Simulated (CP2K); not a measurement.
# MNDOD run of H3PO (SMILES O=[PH3])

What is the vertical electron affinity of H3PO at MNDOD? 

The results are computed with CP2K 2026.2.

1 further run of the same task is left out (set aside as unsound or not needed).

**1. Starting point**

H3PO: 5 atoms, total charge 0, spin state singlet. As SMILES, `O=[PH3]`. The coordinates come from a GFN2-xTB relaxation.

Bond lengths: O1–P2 1.452 Å, P2–H3 1.388 Å, P2–H4 1.387 Å, P2–H5 1.387 Å. Angles: O1–P2–H3 115.3°, O1–P2–H4 115.3°, O1–P2–H5 115.3°, H3–P2–H4 103.2°, H3–P2–H5 103.0°, H4–P2–H5 103.1°.

**2. The energy at MNDOD**

Contents of molecule.pdb:

```
HETATM    1 O    MOL A   1      -1.382  -0.328   0.533  1.00  0.00           O
HETATM    2 P    MOL A   1      -0.059  -0.015   0.023  1.00  0.00           P
HETATM    3 H    MOL A   1       0.807   0.565   0.939  1.00  0.00           H
HETATM    4 H    MOL A   1       0.664  -1.098  -0.455  1.00  0.00           H
HETATM    5 H    MOL A   1      -0.030   0.876  -1.040  1.00  0.00           H
END
```

Contents of calc.inp:

```
&GLOBAL
 PROJECT_NAME calc
 RUN_TYPE ENERGY
 PRINT_LEVEL MEDIUM
&END GLOBAL

&FORCE_EVAL
 METHOD Quickstep
 &DFT
  CHARGE 0
  MULTIPLICITY 1
  &QS
   METHOD MNDOD
   EPS_DEFAULT 1.0E-10
   &SE
    &COULOMB
     CUTOFF [angstrom] 50
     RC_RANGE [angstrom] 0
    &END COULOMB
    &EXCHANGE
     CUTOFF [angstrom] 50
     RC_RANGE [angstrom] 0
    &END EXCHANGE
   &END SE
  &END QS
  # no periodic images
  &POISSON
   PERIODIC NONE
   POISSON_SOLVER ANALYTIC
  &END POISSON
  &SCF
   SCF_GUESS ATOMIC
   EPS_SCF 1.0E-07
   MAX_SCF 30
   &OT ON
    MINIMIZER DIIS
    PRECONDITIONER FULL_ALL
   &END OT
   &OUTER_SCF
    EPS_SCF 1.0E-07
    MAX_SCF 5
   &END OUTER_SCF
  &END SCF
  &PRINT
   &MOMENTS
    PERIODIC F
    REFERENCE COM
    MAX_MOMENT 1
   &END MOMENTS
   &MO_CUBES
    NLUMO 3
    NHOMO -1
    WRITE_CUBE F
   &END MO_CUBES
   &HIRSHFELD OFF
   &END HIRSHFELD
  &END PRINT
 &END DFT
 # structure
 &SUBSYS
  # vacuum box
  &CELL
   ABC [angstrom] 18.2 18 18
   PERIODIC NONE
  &END CELL
  &TOPOLOGY
   COORD_FILE_NAME molecule.pdb
   COORD_FILE_FORMAT PDB
   CONN_FILE_FORMAT OFF
   &CENTER_COORDINATES
   &END CENTER_COORDINATES
  &END TOPOLOGY
 &END SUBSYS
&END FORCE_EVAL
```

Run with:

```
$ OMP_NUM_THREADS=1 cp2k.psmp -i calc.inp > calc.out 2>&1
```

Output:

```text
CP2K| version string:                                       CP2K version 2026.2
[...]
 GLOBAL| Method name                                                        CP2K
[...]
 GLOBAL| Run type                                                         ENERGY
[...]
                             - Atoms:                                          5
[...]
                             - Spherical basis functions:                     16
[...]
 Number of electrons:                                                         14
[...]
     1 OT DIIS     0.15E+00    0.0     0.43551028       -15.4271996905 -1.54E+01
[...]
     8 OT DIIS     0.15E+00    0.0     0.00000007       -18.4048331870 -1.06E-12
  *** SCF run converged in     8 steps ***
  Core-core repulsion energy [eV]:                            504.42778735705247
  Core Hamiltonian energy [eV]:                              -800.38620409958185
  Two-electron integral energy [eV]:                         -409.72512784741440
  Electronic energy [eV]:                                   -1005.24876802328902
  Total energy [eV]:                                         -500.82098066623649
  Atomic reference energy [eV]:                               497.62580286771589
  Heat of formation [kcal/mol]:                               -73.68255629206128
[...]
 SE_DIPOLE| Moment [Debye]         -2.28669162      -0.53129059       0.87889657
 SE_DIPOLE| Derivative [a.u.]       0.00000000       0.00000000       0.00000000
 *** WARNING in qs_scf_post_se.F:140 :: Printing of MO cube files not ***
 *** implemented for Semi-Empirical method.                           ***
 ENERGY| Total FORCE_EVAL ( QS ) energy [hartree]            -18.404833186959323
[...]
```

It took 0.42 s on 1 thread of Arm Neoverse V2, shared host.

**3. The doublet anion**

molecule.pdb is that of step 2.

Contents of calc.inp:

```
&GLOBAL
  PROJECT calc
  RUN_TYPE ENERGY
  PRINT_LEVEL MEDIUM
&END GLOBAL

&FORCE_EVAL
  METHOD QS
  &DFT
    CHARGE -1
    MULTIPLICITY 2
    UKS T
    &QS
      METHOD MNDOD
      EPS_DEFAULT 1.0E-10
      &SE
        &COULOMB
          CUTOFF [angstrom] 50
          RC_RANGE [angstrom] 0
        &END COULOMB
        &EXCHANGE
          CUTOFF [angstrom] 50
          RC_RANGE [angstrom] 0
        &END EXCHANGE
      &END SE
    &END QS
    &POISSON
      PERIODIC NONE
      POISSON_SOLVER ANALYTIC
    &END POISSON
    &SCF
      SCF_GUESS ATOMIC
      EPS_SCF 1.0E-07
      MAX_SCF 150
      ADDED_MOS 8
      &DIAGONALIZATION
        ALGORITHM STANDARD
      &END DIAGONALIZATION
      &MIXING
        METHOD DIRECT_P_MIXING
        ALPHA 0.4
      &END MIXING
    &END SCF
    &PRINT
      &MOMENTS
        PERIODIC F
        REFERENCE COM
        MAX_MOMENT 1
      &END MOMENTS
      &MO ON
        ENERGIES T
        OCCUPATION_NUMBERS T
        NDIGITS 6
        &EACH
          QS_SCF 0
        &END EACH
        ADD_LAST NUMERIC
      &END MO
      &HIRSHFELD OFF
      &END HIRSHFELD
    &END PRINT
  &END DFT
  # structure
  &SUBSYS
    # vacuum box
    &CELL
      ABC 18.2 18 18
      PERIODIC NONE
    &END CELL
    &TOPOLOGY
      COORD_FILE_NAME molecule.pdb
      COORD_FILE_FORMAT PDB
      CONN_FILE_FORMAT OFF
      &CENTER_COORDINATES
      &END CENTER_COORDINATES
    &END TOPOLOGY
  &END SUBSYS
&END FORCE_EVAL
```

Run with:

```
$ OMP_NUM_THREADS=1 cp2k.psmp -i calc.inp > calc.out 2>&1
```

Output:

```text
CP2K| version string:                                       CP2K version 2026.2
[...]
 GLOBAL| Method name                                                        CP2K
[...]
 GLOBAL| Run type                                                         ENERGY
[...]
                             - Atoms:                                          5
[...]
                             - Spherical basis functions:                     16
[...]
 Number of electrons:                                                          8
[...]
     1 P_Mix/Diag. 0.40E+00    0.0     0.34852905       -15.1113833917 -1.51E+01
[...]
    23 DIIS/Diag.  0.52E-07    0.0     0.00000004       -18.3824459619 -6.39E-14
  *** SCF run converged in    23 steps ***
  Core-core repulsion energy [eV]:                            504.42778735705247
  Core Hamiltonian energy [eV]:                              -825.15848883740318
  Two-electron integral energy [eV]:                         -358.96218362490760
  Electronic energy [eV]:                                   -1004.63958064985695
  Total energy [eV]:                                         -500.21179329280449
  Atomic reference energy [eV]:                               497.62580286771589
  Heat of formation [kcal/mol]:                               -59.63436061540850
[...]
 SE_DIPOLE| Moment [Debye]          0.88420896       0.20344095      -0.33542371
 SE_DIPOLE| Derivative [a.u.]       0.00000000       0.00000000       0.00000000
 ENERGY| Total FORCE_EVAL ( QS ) energy [hartree]            -18.382445961941908
[...]
```

It took 0.24 s on 1 thread of Arm Neoverse V2, shared host.

**4. Summary of results**

At MNDOD:

| quantity | value |
| --- | --- |
| singlet H3PO: total energy | -18.40483 Eh |
| singlet H3PO: dipole moment | 2.51 D |
| singlet H3PO: heat of formation | -73.7 kcal/mol |
| doublet anion: total energy | -18.38245 Eh |
| doublet anion: HOMO energy (highest over α and β) | 0.44 eV |
| doublet anion: LUMO energy (lowest over α and β) | 9.04 eV |
| doublet anion: heat of formation | -59.6 kcal/mol |
| vertical electron affinity (to the doublet anion) | -0.609 eV |

**Reading.** The anion lies 0.61 eV (14.0 kcal/mol) above the neutral: the electron isn't bound at this level. The HOMO (doublet anion) lies at positive energy, 0.44 eV: the electron is unbound at this level or held by a compact basis; values depend on the basis.
